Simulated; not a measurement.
Related cells compared by their lattice constants.

Cell A: YAl7N8 (Cm), 32 atoms in the cell; this is a structure built by hand that this text hasn't matched to a measured one, k-point mesh 6×6×4 on the run's own vectors.
```
CELL_PARAMETERS angstrom
      5.54950    -3.22658     0.00223
     -5.54950    -3.22658    -0.00223
     -0.00411     0.00000   -10.26791
ATOMIC_POSITIONS crystal
  Al 0.66985 0.84019 0.25912
  Al 0.82455 0.66208 0.49509
  N  0.67073 0.84087 0.44298
  N  0.82665 0.66765 0.19487
  Al 0.66750 0.83092 0.74007
  Al 0.83710 0.66799 0.00547
  N  0.70460 0.84556 0.92627
  N  0.79876 0.64656 0.67697
  Al 0.66606 0.33394 0.24836
  Al 0.83094 0.16906 0.50032
  N  0.66717 0.33283 0.43429
  N  0.83330 0.16670 0.18652
  Al 0.66357 0.33643 0.74596
  Al 0.83876 0.16124 0.99244
  N  0.66738 0.33262 0.94084
  N  0.83113 0.16887 0.68749
  Al 0.16238 0.83762 0.25629
  Al 0.33438 0.66562 0.49270
  N  0.16232 0.83768 0.44687
  N  0.33192 0.66808 0.22396
  Y  0.16058 0.83942 0.74737
  Y  0.34627 0.65373 0.00908
  N  0.15966 0.84034 0.96396
  N  0.34625 0.65375 0.68187
  Al 0.15981 0.33015 0.25912
  Al 0.33792 0.17545 0.49509
  N  0.15913 0.32927 0.44298
  N  0.33235 0.17335 0.19487
  Al 0.16908 0.33250 0.74007
  Al 0.33201 0.16290 0.00547
  N  0.15444 0.29540 0.92627
  N  0.35344 0.20124 0.67697
```

Cell B: LaAl7N8 (Cm), 32 atoms in the cell; this is a structure built by hand that this text hasn't matched to a measured one, k-point mesh 6×6×4 on the run's own vectors.
```xyz
32
Lattice="5.5400 -3.2653 0.0185 -5.5400 -3.2653 -0.0185 -0.0343 0.0000 -10.4151" Properties=species:S:1:pos:R:3 pbc="T T T"
Al    -0.9984    -4.9410    -2.7619
Al     0.8678    -4.8581    -5.1249
N     -0.9910    -4.9534    -4.6348
N      0.8062    -4.8405    -2.0348
Al    -0.9361    -4.8664    -7.6291
Al     0.9627    -4.9147   -10.5229
N     -0.6878    -5.1208    -9.5400
N      0.8156    -4.6782    -6.9756
Al     1.7996    -3.2653    -2.5897
Al     3.6266    -3.2653    -5.1995
N      1.8179    -3.2653    -4.4896
N      3.6718    -3.2653    -1.9004
Al     1.7878    -3.2653    -7.7100
Al     3.8271    -3.2653     0.1626
N      1.8606    -3.2653    -9.7700
N      3.6503    -3.2653    -7.1214
Al    -3.8000    -3.2653    -2.6422
Al    -1.9035    -3.2653    -5.0738
N     -3.8241    -3.2653    -4.6243
N     -1.9057    -3.2653    -2.5134
La    -3.8853    -3.2653    -7.9486
La    -1.5005    -3.2653    -0.1959
N     -3.7337    -3.2653   -10.3583
N     -1.7521    -3.2653    -7.0498
Al    -0.9984    -1.5896    -2.7619
Al     0.8678    -1.6724    -5.1249
N     -0.9910    -1.5772    -4.6348
N      0.8062    -1.6901    -2.0348
Al    -0.9361    -1.6642    -7.6291
Al     0.9627    -1.6158   -10.5229
N     -0.6878    -1.4097    -9.5400
N      0.8156    -1.8523    -6.9756
```

Computed with an electronic-structure code (plane waves, PAW), the program's default PAW set. Each column's cells are at rest at that level. No structure search was made; lower ones may exist. Larger cells are relaxed from a start prepared with the learned potential CHGNet, on a coarser mesh till forces fall under 0.03 eV/Å, which some starts already meet. The meshes named are those of the closing points. Distinct lengths of the conventional cell; for sheets those of the run's cell.

Values (Å):

```tsv
system	PBE	r2SCAN (own geometry)
A	11.099, 6.453, 10.268	11.016, 6.411, 10.194
B	11.080, 6.531, 10.415	11.004, 6.485, 10.341
```

With PBE the first length of A exceeds that of B by 0.019 Å. With r2SCAN (own geometry) the first length of A exceeds that of B by 0.012 Å.

The program is a first-principles code.
